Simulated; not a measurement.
A made-up structure of C3H5O (charge +1), singlet:

```xyz
9
angstrom
C -0.4449 0.2897 -1.2129
C 0.4602 -0.2867 -0.1580
C 0.3828 -0.0980 1.0997
O 0.4061 0.1880 2.2911
H 0.1742 0.8532 -1.9136
H -0.9189 -0.5334 -1.7500
H -1.2052 0.9414 -0.7896
H 1.2720 -0.9629 -0.4477
H -0.8448 0.2118 -0.2343
```

It is relaxed with PBE-D4/def2-SVP and then PBE0-D4/def2-TZVP. Atoms count as bonded within 1.22 times the sum of their covalent radii (H–H: 0.88 Å). The end point is not checked to be a true minimum.

Q: Does its bonding change? (Judge from chemistry; the calculation decides.)

A: The calculation gives: Yes. Formed: C2–H9; broken: C1–H9.

Where it ends: The first stage lowers the energy by 4.42 eV in 13 steps. It ends as C₃H₅O ([CH3][CH2][C][O]), total charge +1:
```xyz
9
angstrom
C -0.3794 0.4712 -1.2471
C -0.0061 -0.5130 -0.1166
C 0.3930 0.1746 1.0632
O 0.6998 0.7415 1.9703
H 0.4716 1.0903 -1.5263
H -0.6695 -0.1377 -2.1027
H -1.2205 1.0998 -0.9593
H 0.8388 -1.1664 -0.3807
H -0.8460 -1.1571 0.1838
```

Labels in which every atom is bracketed show which atoms are joined, not bond orders.

For scale, one of the runs: PBE0-D4/def2-TZVP relaxation, 154 basis functions, launched by `dft run in.yaml --threads 2 --pin off --events-out ev --progress --plain --max-ram 4352MiB`. Hardware: 2 CPU threads of an Arm Neoverse V2, shared host. Wall time about 17 s.
